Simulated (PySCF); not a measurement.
# One shape, several levels: SF (Monosulfur monofluoride)

We compute a comparison of 5 runs (U-r2SCAN/cc-pVTZ, U-revPBE/cc-pVTZ, UM06-L/cc-pVTZ, UPBE/cc-pVTZ, UTPSS/cc-pVTZ) of SF (Monosulfur monofluoride). 

The results are computed with PySCF 2.14.0.

13 further runs of the same task are left out: 2 that didn't finish, 11 set aside as unsound or not needed.

## (1) The structure to begin with

SF: 2 atoms, total charge 0, spin state doublet. As SMILES, `F[S]`. The shape is that of a PBE0-D4/def2-TZVP optimisation.

Bond lengths: F1–S2 1.594 Å.

## (2) The energy at U-r2SCAN/cc-pVTZ (run 1)

job.py reads:

```python
from pyscf import gto, dft

mol = gto.M(
    atom='''
F    0.000000   0.000000   0.016120
S    0.000000   0.000000   1.610410
''',
    verbose=3,
    spin=1,
    basis='cc-pvtz',
    max_memory=1860,
)

mf = dft.UKS(mol, xc='r2scan')
mf.conv_tol = 1e-10
mf.grids.level = 5
mf.kernel()
if not mf.converged:
    mf = mf.newton().run(mf.mo_coeff, mf.mo_occ)

energy = mf.e_tot
print('E = %.10f Eh' % energy)
```

Launch:

```console
OMP_NUM_THREADS=1 python job.py
```

Log:

```text
WARN: HOMO -0.246468980002688 >= LUMO -0.246468980002687

converged SCF energy = -497.945591622326  <S^2> = 0.75714543  2S+1 = 2.0071327
E = -497.9455916223 Eh
```

Run time: 15 s. Hardware: 1 thread of Arm Neoverse V1, shared host; peak memory 0.34 GiB.

## (3) The energy at U-revPBE/cc-pVTZ (run 2)

job.py reads:

```python
from pyscf import gto, dft

system = gto.M(
    atom=[
    ('F', (-0.000000, -0.000000, 0.016120)),
    ('S', (0.000000, 0.000000, 1.610410)),
],
    basis='cc-pvtz',
    verbose=4,
    spin=1,
    max_memory=1860,
)

calc0 = dft.UKS(system)
calc0.xc = 'revpbe'
calc0.grids.level = 5
calc0.conv_tol = 1e-10
calc0.kernel()
if not calc0.converged:
    calc0 = calc0.newton().run(calc0.mo_coeff, calc0.mo_occ)

etot = calc0.e_tot
print(f'total energy: {etot:.8f} hartree')
```

Launch:

```console
OMP_NUM_THREADS=1 python job.py
```

Log:

```text
PySCF version 2.14.0

[INPUT] num. atoms = 2
[INPUT] num. electrons = 25
[INPUT] charge = 0
[INPUT] spin (= nelec alpha-beta = 2S) = 1
[INPUT] symmetry False subgroup None
[INPUT] Mole.unit = angstrom
[INPUT] Symbol           X                Y                Z      unit          X                Y                Z       unit  Magmom
[INPUT]  1 F      0.000000000000   0.000000000000   0.016120000000 AA    0.000000000000   0.000000000000   0.030462385128 Bohr   0.0
[INPUT]  2 S      0.000000000000   0.000000000000   1.610410000000 AA    0.000000000000   0.000000000000   3.043233848261 Bohr   0.0

nuclear repulsion = 47.7965228236268
number of shells = 18
number of NR pGTOs = 101
number of NR cGTOs = 64
basis = cc-pvtz
ecp = {}

[... 35 lines left out ...]
WARN: beta  nocc = 12  HOMO -0.23804696554525 >= LUMO -0.238046965545231
[... 1 line left out ...]
WARN: HOMO -0.238046965545229 >= LUMO -0.238046965545231
[... 46 lines left out ...]
converged SCF energy = -497.911782752274  <S^2> = 0.75344308  2S+1 = 2.0034401
total energy: -497.91178275 hartree
```

It took 7.2 s on 1 thread of Arm Neoverse V1, shared host; peak memory 0.31 GiB.

Runs 3 to 4 aren't shown in full; the table further down has their settings and results.

## (4) A single-point energy at UTPSS/cc-pVTZ (run 5)

run.py reads:

```python
from pyscf import gto, dft

molecule = gto.Mole()
molecule.atom = '''
F      0.000000     0.000000     0.016120
S      0.000000     0.000000     1.610410
'''
molecule.max_memory = 1860
molecule.spin = 1
molecule.basis = 'cc-pvtz'
molecule.verbose = 4
molecule.build()

myscf = dft.UKS(molecule)
myscf.xc = 'tpss'
myscf.grids.level = 5
myscf.conv_tol = 1e-10
myscf.kernel()
if not myscf.converged:
    myscf = myscf.newton().run(myscf.mo_coeff, myscf.mo_occ)

e_tot = myscf.e_tot
print(f'total energy: {e_tot:.8f} hartree')
```

Launch:

```console
OMP_NUM_THREADS=1 python run.py
```

Log:

```text
PySCF version 2.14.0

[INPUT] num. atoms = 2
[INPUT] num. electrons = 25
[INPUT] charge = 0
[INPUT] spin (= nelec alpha-beta = 2S) = 1
[INPUT] symmetry False subgroup None
[INPUT] Mole.unit = angstrom
[INPUT] Symbol           X                Y                Z      unit          X                Y                Z       unit  Magmom
[INPUT]  1 F      0.000000000000   0.000000000000   0.016120000000 AA    0.000000000000   0.000000000000   0.030462385128 Bohr   0.0
[INPUT]  2 S      0.000000000000   0.000000000000   1.610410000000 AA    0.000000000000   0.000000000000   3.043233848261 Bohr   0.0

nuclear repulsion = 47.7965228236268
number of shells = 18
number of NR pGTOs = 101
number of NR cGTOs = 64
basis = cc-pvtz
ecp = {}

[... 34 lines left out ...]
WARN: beta  nocc = 12  HOMO -0.243002174351181 >= LUMO -0.243002174351153
[... 1 line left out ...]
WARN: HOMO -0.24300217435116 >= LUMO -0.243002174351153
[... 46 lines left out ...]
converged SCF energy = -498.047235469854  <S^2> = 0.75423465  2S+1 = 2.0042302
total energy: -498.04723547 hartree
```

Run time: 16 s. Hardware: 1 thread of Arm Neoverse V1, shared host; peak memory 0.34 GiB.

## (5) The series

```csv
run,level,energy (Eh),dipole moment (D),HOMO energy (eV),LUMO energy (eV),wall time
1,U-r2SCAN/cc-pVTZ,-497.945592,0.66,-6.04,-5.06,15 s
2,U-revPBE/cc-pVTZ,-497.911783,0.56,-5.71,-5.32,7.2 s
3,UM06-L/cc-pVTZ,-497.984556,0.68,-5.92,-5.29,15 s
4,UPBE/cc-pVTZ,-497.753809,0.58,-5.75,-5.43,7.2 s
5,UTPSS/cc-pVTZ,-498.047235,0.61,-5.93,-5.32,16 s
```

## (6) Summary of results

```
                                 quantity          value
                      run 5: total energy  -498.04724 Eh
                     run 5: dipole moment         0.61 D
run 5: HOMO energy (highest over α and β)       -5.93 eV
 run 5: LUMO energy (lowest over α and β)       -5.32 eV
                              run 5: ⟨S²⟩          0.754
```

**Reading.** The dipole moment (its size) runs from 0.56 D (U-revPBE/cc-pVTZ) to 0.68 D (UM06-L/cc-pVTZ). Totals of different functionals can't be ranked against each other. All runs together took 61 s, the longest 16 s.
